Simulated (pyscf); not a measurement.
**Substitution at C: F–CH₂–F + Cl atom (Cl•) → F–CH(F)–Cl + H atom (H•)**

Gas phase, doublet surface, charge 0. Bonds broken: C2–H4. Bonds formed: C2–Cl6. PySCF, gas phase, ωB97X-D3(BJ)/def2-SVP geometries. Correlated levels are frozen-core, on RHF or UHF. ΔMP2 is the change of the MP2 total energy from the triple- to the quadruple-zeta basis.

Transition state (Å):

```xyz
6

F     -0.8919     0.0516     0.9294
C     -1.4865    -0.0888    -0.2426
F     -1.1746    -1.2055    -0.8768
H     -2.7124    -0.6340     0.3295
H     -2.3288     0.5578    -0.5604
Cl    -0.4211     1.2824    -1.3641
```

One imaginary mode, 1710i cm⁻¹; descent along it reached the two sides named.

| bond | change | reactant side (Å) | saddle | product side |
|---|---|---|---|---|
| C2–H4 | breaks | 1.104 | 1.459 | 4.2 |
| C2–Cl6 | forms | 3.3 | 2.067 | 1.766 |

Electronic energies relative to the separated reactants (eV):

```
level                             barrier  reaction energy  reverse barrier
--------------------------------  -------  ---------------  ---------------
ωB97X-D3(BJ)/def2-TZVP               2.58            +0.81             1.77
PBE/def2-TZVP                        1.86            +0.59             1.27
r²SCAN/def2-TZVP                     2.01            +0.71             1.30
B3LYP-D3(BJ)/def2-TZVP               2.37            +0.97             1.40
PBE0-D3(BJ)/def2-TZVP                2.23            +0.71             1.52
M06-2X/def2-TZVP                     2.51            +0.81             1.70
ωB97M-D3(BJ)/def2-TZVP               2.54            +0.83             1.71
HF/def2-TZVP                         3.76            +1.29             2.46
MP2/def2-QZVPP                       2.69            +0.65             2.03
CCSD/def2-TZVPP                      2.96            +1.09             1.87
CCSD(T)/def2-TZVPP                   2.75            +0.97             1.78
CCSD(T)/def2-TZVPP + ΔMP2(QZVPP)     2.69            +0.92             1.76
```

With CCSD(T)/def2-TZVPP + ΔMP2(QZVPP) energies and thermal terms (ideal gas, 1 atm, RRHO with modes under 100 cm⁻¹ raised to 100, one conformer, R ln 2 for rigid chiral ones), in eV:

```
T (K)   ΔH‡   ΔG‡     ΔH     ΔG
-----  ----  ----  -----  -----
298    2.46  2.80  +0.69  +0.72
600    2.48  3.14  +0.73  +0.74
900    2.50  3.46  +0.77  +0.73
1200   2.51  3.78  +0.80  +0.71
```

The same reactants have a lower exit, to HF + F–CH•–Cl (barrier +2.17 eV at ωB97M-D3(BJ), against +2.54 eV here). This is the saddle that the search found; another between the same sides may lie lower. The angle at the attacked C is 153°. The CCSD(T) − MP2 part came from the unnamed code, without density fitting, on the same reference. A UHF reference is spin-contaminated (<S²> up to 0.86), which harms MP2 most. Left out: orbital degeneracy and the spin-orbit lowering of Cl.
